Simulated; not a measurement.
Working through a single point in a Gaussian basis of C4H5N, SMILES N#CC1CC1

Program: the program's Python interface.

Notebook, run cell by cell (the value of a cell's last expression is shown):

In [1]:
```python
import dft as az
```

In [2]:
```python
molecule = (
    az.Crystal.molecule()
    .atom("N", (2.7968, -0.3896, -0.1035))
    .atom("C", (1.6886, -0.2403, 0.2043))
    .atom("C", (0.3163, -0.0554, 0.5852))
    .atom("C", (-0.7747, -0.6444, -0.2753))
    .atom("C", (-0.5666, 0.8421, -0.2471))
    .atom("H", (0.141, -0.0511, 1.6562))
    .atom("H", (-0.499, -1.1778, -1.179))
    .atom("H", (-1.6507, -1.0456, 0.222))
    .atom("H", (-0.1504, 1.3125, -1.1319))
    .atom("H", (-1.3014, 1.4496, 0.2692))
)
```

In [3]:
```python
calc = molecule.calculation().basis(gaussian="6-31G*").functional("r2SCAN")
summary = calc.session().plan(threads=1).execute().report
```

In [4]:
```python
print(f"E = {summary['free_energy_ev']:.6f} eV = {summary['free_energy_ev'] / 27.211386246:.7f} Ha")
print("converged:", summary["converged"], " doubts:", summary["published_state_doubts"] or "none")
```
```text
E = -5714.531408 eV = -210.0051558 Ha
converged: True  doubts: none
```

Total energies depend on the basis set; only differences at equal settings carry meaning. The geometry is a force-field or estimated start, not a minimum of this method, and the basis set is short of its limit. Hardware and time: 5 s on 1 thread of Arm Neoverse V1, on a shared host, peak memory 0.19 GiB.
